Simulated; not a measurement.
We consider fcc Rh, described by HSE06 (PAW).

An unreconstructed slab of the (111) face, held at its r²SCAN geometry (HSE06 forces of up to 0.2 eV/Å remain), has 6 atoms, two equal faces of 6.258 Å² each and an energy of -38426.2456 eV. A bulk cell of 3 atoms with the same orientation and in-plane k mesh has -19213.9982 eV. Energies are extrapolated to zero smearing.

Settings: plane-wave cutoff 500 eV, 12×12×1 k mesh (along the axes of the cell as run), Fermi–Dirac smearing 0.1 eV, scalar-relativistic PAW data made under PBE.

Worked out: γ = (E_slab − N E_bulk per atom)/2A = [-38426.2456 − 6 × (-19213.9982/3)]/(2 × 6.258) = 0.1399 eV/Å². With 16.022 J/m² per eV/Å² this is 2.24 J/m², or 0.88 eV per surface cell and face.

Note: exact exchange on metals is sensitive to the k mesh and can open a false gap; the run warned that its exchange threshold was loose for the stress.
